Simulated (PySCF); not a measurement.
## `c1cc[o+]cc1`, [C$_{5}$H$_{5}$O]+, charge +1

Geometry (Å), atoms numbered from 1 in this order:
```xyz
11

C    -0.3853    1.1267    0.0599
C    -1.2921    0.0669    0.0424
C    -0.7885   -1.2157   -0.0318
O     0.4972   -1.4498   -0.0837
C     1.3687   -0.4749   -0.0673
C     0.9802    0.8473    0.0039
H    -0.7349    2.1473    0.1162
H    -2.3574    0.2329    0.0854
H    -1.4031   -2.1088   -0.0522
H     2.4013   -0.8023   -0.1142
H     1.7194    1.6331    0.0153
```

Total charge +1.

Method: PySCF, quadratic response wB97X-D/def2-SVPD first hyperpolarisability, Taylor convention, gas phase. Geometry: GFN2-xTB.

Give the tensor of the second harmonic β(−2ω;ω,ω) at 1064 nm in the axes of these coordinates.

In au, Taylor convention; rows are the first index (the induced dipole):
|  | xx | yy | zz | xy | xz | yz |
| --- | --- | --- | --- | --- | --- | --- |
| x | +24.5 | -14.7 | +3.1 | -18.8 | -1.4 | -0.5 |
| y | -17.6 | -10.7 | -9.0 | -14.3 | -0.5 | +0.8 |
| z | -1.4 | +0.8 | -1.5 | -0.5 | +3.1 | -8.8 |

Norm of βᵢ = ⅓ Σⱼ (βᵢⱼⱼ + βⱼᵢⱼ + βⱼⱼᵢ): 40.2 au, hyper-Rayleigh value 19.3 au.

Cost: the PySCF run behind this (11 atoms in its input) needed 14 s (wall time) on one thread of Arm Neoverse V2, with a peak memory of 0.6 GiB. The host was shared, so the time is rough.
